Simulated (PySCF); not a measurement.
**Si2H4 (SMILES [SiH][SiH3]): USVWN5/STO-6G**

What is the vertical triplet–singlet gap of Si2H4 at USVWN5/STO-6G? 

The results are computed with PySCF 2.14.0.

4 further runs of the same task are left out: 4 set aside as unsound or not needed.

### 1 Starting point

Si2H4 has 6 atoms, charge 0, and is taken as a triplet. SMILES: `[SiH][SiH3]`. The shape is that of a GFN2-xTB optimisation.

Bond lengths: Si1–Si2 2.254 Å, Si1–H3 1.473 Å, Si2–H4 1.467 Å, Si2–H5 1.474 Å, Si2–H6 1.474 Å. Angles: Si1–Si2–H4 105.5°, Si1–Si2–H5 115.5°, Si1–Si2–H6 115.4°, Si2–Si1–H3 128.8°, H4–Si2–H5 107.9°, H4–Si2–H6 107.9°, H5–Si2–H6 104.3°.

### 2 The energy at USVWN5/STO-6G

job.py reads:

```python
from pyscf import gto, dft

mol = gto.Mole()
mol.atom = [
    ('Si', (0.322720, -1.575880, 0.287350)),
    ('Si', (-0.300130, 0.523270, -0.245660)),
    ('H', (1.427930, -2.017820, 1.155760)),
    ('H', (-1.456530, 0.376070, -1.136010)),
    ('H', (0.714920, 1.325330, -0.951090)),
    ('H', (-0.708920, 1.369020, 0.889660)),
]
mol.basis = 'sto-6g'
mol.verbose = 4
mol.charge = 0
mol.max_memory = 1860
mol.spin = 2
mol.build()

mf = dft.UKS(mol)
mf.xc = 'svwn'
mf.conv_tol = 1e-10
mf.grids.level = 5
mf.kernel()
if not mf.converged:
    mf = mf.newton().run(mf.mo_coeff, mf.mo_occ)

e_final = mf.e_tot
print(f'total energy: {e_final:.8f} hartree')
```

Command:

```console
$ OMP_NUM_THREADS=1 python job.py
```

Log:

```text
PySCF version 2.14.0

[... 57 lines left out ...]
WARN: HOMO -0.0896591694126635 >= LUMO -0.152219764382497
[... 38 lines left out ...]
converged SCF energy = -576.693801125702  <S^2> = 2.0015931  2S+1 = 3.0010619
total energy: -576.69380113 hartree
```

Run time: 4.2 s. Hardware: 1 thread of Arm Neoverse V1, shared host; peak memory 0.15 GiB.

### 3 The singlet at the same level

run.py reads:

```python
from pyscf import gto, dft

mol = gto.M(
    atom='''
Si       0.322720      -1.575880       0.287350
Si      -0.300130       0.523270      -0.245660
H        1.427930      -2.017820       1.155760
H       -1.456530       0.376070      -1.136010
H        0.714920       1.325330      -0.951090
H       -0.708920       1.369020       0.889660
''',
    max_memory=1860,
    verbose=3,
    basis='sto-6g',
    spin=0,
)

mf = dft.RKS(mol)
mf.xc = 'svwn'
mf.conv_tol = 1e-10
mf.grids.level = 5
mf.kernel()
if not mf.converged:
    mf = mf.newton().run(mf.mo_coeff, mf.mo_occ)

etot = mf.e_tot
print(f'total energy: {etot:.8f} hartree')
```

Command:

```console
$ OMP_NUM_THREADS=1 python run.py
```

Log:

```text
converged SCF energy = -576.693621458369
total energy: -576.69362146 hartree
```

Run time: 3.3 s. Hardware: 1 thread of Arm Neoverse V1, shared host; peak memory 0.14 GiB.

### 4 What came out

At USVWN5/STO-6G:

| quantity | value |
| --- | --- |
| triplet: total energy | -576.69380 Eh |
| triplet: dipole moment | 0.44 D |
| triplet: HOMO energy (highest over α and β) | -0.30 eV |
| triplet: LUMO energy (lowest over α and β) | -0.01 eV |
| triplet: ⟨S²⟩ | 2.002 |
| singlet: total energy | -576.69362 Eh |
| singlet: dipole moment | 0.97 D |
| singlet: HOMO energy | -0.41 eV |
| singlet: LUMO energy | -0.16 eV |
| singlet: HOMO–LUMO gap | 0.25 eV |
| vertical energy of the singlet above the triplet | 0.005 eV |

At this shape the singlet lies 0.00 eV (0.5 kJ/mol) above the triplet. In a minimal basis such a difference can be off by several eV, whatever the method. Mulliken charges (triplet) run from -0.10 on H5 to +0.28 on Si2; they depend strongly on the basis. Mulliken charges (singlet) run from -0.13 on H3 to +0.23 on Si2.
